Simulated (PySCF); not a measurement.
Isomers of C3H5N, one GFN2-xTB conformer each. Single-point energies are computed at PBE0/pcSseg-1 (PySCF, gas phase, no added dispersion term), electronic only.

Question: Rank them by PBE0/pcSseg-1 energy, lowest first (kJ/mol).
A. `[CH2:1]=[CH:2][N:3]=[CH2:4]` with C1–C2–N3–C4 52°
B. `CCC#N` (propionitrile)
C. 1-azetine, `C1=NCC1`
D. `[H]/[N:4]=[CH:3]\[CH:2]=[CH2:1]` with C1–C2–C3–N4 180°
E. `[CH:1]#[C:2][CH2:3][NH2:4]` with C2–C3–N4–H 59° and -59° (propargylamine)
F. `[C-]#[N+]CC`

Answer: B (0.0), D (85.2), F (89.7), A (117.2), C (123.5), E (178.9).

As drawn, the lowest has a C≡N group, which the highest lacks; the highest has a C≡C bond and an N–H bond, which the lowest lacks. Neighbours about 10 kJ/mol apart or less ([H]/N=C\C=C and [C-]#[N+]CC; C=CN=C and C1=NCC1) can change places with a better method, another conformer or zero-point energy. GFN2-xTB itself gives, in the same order: 0.0, 82.6, 92.1, 74.7, 63.2, 137.3. Both levels put the same isomer lowest; measured from each level's own lowest isomer, the values differ by up to 60.3 kJ/mol (C1=NCC1: 63.2 against 123.5).

Which frontier levels, dipoles and rotational constants go with these structures?

```
     SMILES  HOMO (eV, PBE0/pcSseg-1)  LUMO (eV)  dipole (D)       A, B, C (MHz)
      CCC#N                     -9.39       0.68        4.02   27658, 4860, 4359
[H]/N=C\C=C                     -7.55      -1.34        2.56   45232, 4609, 4183
[C-]#[N+]CC                     -8.52       0.77        3.85   27854, 5237, 4666
     C=CN=C                     -6.82      -0.95        1.36   25462, 6039, 5095
    C1=NCC1                     -7.30      -0.01        2.42  14049, 13133, 7426
      C#CCN                     -7.11       0.94        0.81   28306, 4786, 4299
```

Cost: 6 timed runs behind this (PBE0/pcSseg-1 NMR shielding; inputs of 9 atoms) needed 3.6 to 14 s of wall time each (median 5 s), on one thread (processor not recorded).
